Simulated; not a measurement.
Pulling on the Cl1–H2 bond in HCl (multiplicity 1 held). Energies count from the point at 1.282 Å.


Signs of static correlation in 6-31G, with CASSCF(8,5), from runs.

```tsv
R (Å)	T1 of restricted CCSD	⟨S²⟩ of UHF	largest double amplitude of restricted CCSD	weight of the CASSCF reference in MRCISD	CASSCF natural occupations
1.026	0.005	0.000	0.041	0.983	2.00 2.00 2.00 1.99 0.01
1.154	0.005	0.000	0.055	0.983	2.00 2.00 2.00 1.98 0.02
1.282	0.006	0.000	0.079	0.982	2.00 2.00 2.00 1.97 0.03
1.410	0.007	0.000	0.108	0.982	2.00 2.00 2.00 1.96 0.04
1.538	0.009	0.000	0.141	0.982	2.00 2.00 2.00 1.94 0.06
1.731	0.013	0.104	0.198	0.982	2.00 2.00 2.00 1.90 0.11
1.923	0.018	0.502	___	0.982	2.00 2.00 2.00 1.83 0.17
2.244	0.031	0.812	0.396	0.983	2.00 2.00 2.00 1.68 0.32
2.564	___	0.930	0.548	0.984	2.00 2.00 2.00 1.49 0.51
2.949	0.068	0.979	0.724	0.984	2.00 2.00 2.00 1.29 0.71
3.461	0.086	0.996	0.893	0.984	2.00 2.00 2.00 1.13 0.87
4.102	0.097	1.000	0.998	0.984	2.00 2.00 2.00 1.04 0.96
5.128	0.098	1.001	1.044	0.984	2.00 2.00 2.00 1.01 0.99
```

Q: Complete the blanks.

A: 
- 1.923, largest double amplitude of restricted CCSD: 0.264
- 2.564, T1 of restricted CCSD: 0.048

Doubts at one or more of the structures used: a restricted determinant that unrestricted orbitals would lower (R-CCSD(T)/6-31G); other coupled-cluster roots lie near (R-CCSD(T)/6-31G, U-CCSD(T)/6-31G); T1 above 0.05 (R-CCSD(T)/6-31G, U-CCSD(T)/6-31G); a spin-contaminated determinant (U-CCSD(T)/6-31G).
